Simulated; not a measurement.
Zinc-blende BAs, relaxed (plane waves) with several density functionals. Each gives its own volume and its own zone-centre TO phonon frequency:

```tsv
level	V0 (Å³/atom)	zone-centre TO phonon frequency (cm⁻¹)	ln V0	ln ω_TO
LDA	13.246	700.0	2.5837	6.5511
r²SCAN+rVV10	13.605	700.6	2.6104	6.5519
r²SCAN	13.685	697.1	2.6163	6.5469
PBE	13.904	677.3	2.6322	6.5181
RPBE	14.183	668.7	2.6520	6.5053
BLYP	14.452	652.2	2.6708	6.4804
```

Fit a straight line to ln ω_TO against ln V0. What does it predict for revPBE, whose volume is 14.113 Å³/atom?

With x = ln V0 and y = ln ω_TO: means 2.62757 and 6.52562; Σ(Δx Δy) = -0.004295, Σ(Δx²) = 0.004833, so the slope is -0.889. At x = 2.6471 the line gives y = 6.52562 + (-0.889) × (2.6471 − 2.62757) = 6.5083, or 670.7 cm⁻¹. The run with revPBE gives 670.8 cm⁻¹, +0.0 % from the line. The rows used scatter about it by up to 1.3 %, while the largest value lies 7 % above the smallest.

The program's density-functional and Hartree–Fock values are scalar-relativistic unless marked +SOC, with PAW data made under PBE.

The program is a first-principles code.
